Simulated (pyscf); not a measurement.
# Routes from InH₃ + water (H₂O)

Candidate steps break at most two bonds and form at most two. Each was searched with GFN2-xTB (tblite) first. Optimised with ωB97X-D3(BJ)/def2-SVP in PySCF. Energies: ωB97M-D3(BJ)/def2-TZVP, kJ/mol, from the separated reactants, singlet surface; ΔG‡ with ideal gas, 1 atm, RRHO with modes under 100 cm⁻¹ raised to 100, one conformer, R ln 2 for chiral ones without a mode under 150 cm⁻¹.

| products | type | ΔE‡ | ΔE | ΔG‡ 298 K | ΔG‡ 900 K | ν‡ (cm⁻¹) |
|---|---|---|---|---|---|---|
| HO–InH₂ + H₂ | four-centre exchange | 54.1 | -18.8 | 86.0 | 161.7 | 1214i |
| InH₃ + H₂O | four-centre exchange | 410.9 | 0.0 | 427.7 | 493.7 | 1704i |

Row 1: On the reactant side the descent ends in an adduct with a In–O contact, 59.5 kJ/mol under the separated species and 105.0 kJ/mol under the saddle at ωB97X-D3(BJ)/def2-TZVP. Row 2: On the reactant side the descent ends in an adduct with a In–O contact (not fully relaxed), 59.4 kJ/mol under the separated species and 482.6 kJ/mol under the saddle at ωB97X-D3(BJ)/def2-TZVP. On the product side the descent ends in an adduct with a In–O contact, 58.5 kJ/mol under the separated species and 481.6 kJ/mol under the saddle at ωB97X-D3(BJ)/def2-TZVP. 

Plain bond fissions and candidates not yet searched are not listed, and one of them may be faster. Each barrier is that of the saddle found; lower ones may exist. Row 2 swaps a hydrogen of InH₃ with one of water. The restricted solution at its saddle is unstable towards spin polarisation, so biradical character is likely and its closed-shell barrier may be too high; at row 1's saddle the restricted solution is stable. Elements past Kr carry the def2 core potentials, without spin-orbit coupling.
